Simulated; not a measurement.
Pulling on the Si1–H2 bond in H3Si (SMILES [SiH3]) (multiplicity 2 held, fragments rigid). Energies count from the point at 1.483 Å.
Geometry at that point (charge 0, multiplicity 2):
```xyz
4

Si     0.000     0.000     0.080
H     -0.574     1.288    -0.378
H      1.406    -0.145    -0.368
H     -0.826    -1.143    -0.378
```

```tsv
level	energy at R = 4.745 Å (kcal/mol)	minus FCI/6-31G	cost
U-HF/6-31G	63.60	-7.67	-
U-MP2/6-31G	70.41	-0.86	-
U-SCS-MP2/6-31G	71.26	-0.01	-
U-CCSD/6-31G	71.29	0.02	-
U-CCSD(T)/6-31G	71.35	0.08	×1
FCI/6-31G	71.27	0.00	×2
```

 Full CI is exact for the correlated electrons in its own basis alone.

The rows run from 63.60 (U-HF/6-31G) to 71.35 kcal/mol (U-CCSD(T)/6-31G).

U- levels take the lowest unrestricted solution at each point, which mixes spins at long bonds. Full CI gives the lowest state of the spin. Levels need not reach the same state.

Correlated levels freeze the cores.

Doubts at one or more of the structures used: a spin-contaminated determinant (U-HF/6-31G, U-MP2/6-31G, U-SCS-MP2/6-31G, U-CCSD/6-31G, U-CCSD(T)/6-31G); T1 above 0.05 (U-CCSD/6-31G, U-CCSD(T)/6-31G).

Run with Gaussian orbitals. Values without a source in brackets are computed.

Costs are rough ratios of core time to U-CCSD(T)/6-31G (about 1.3 s over the structures, on one shared machine); a dash marks a level with no comparable run of its own.
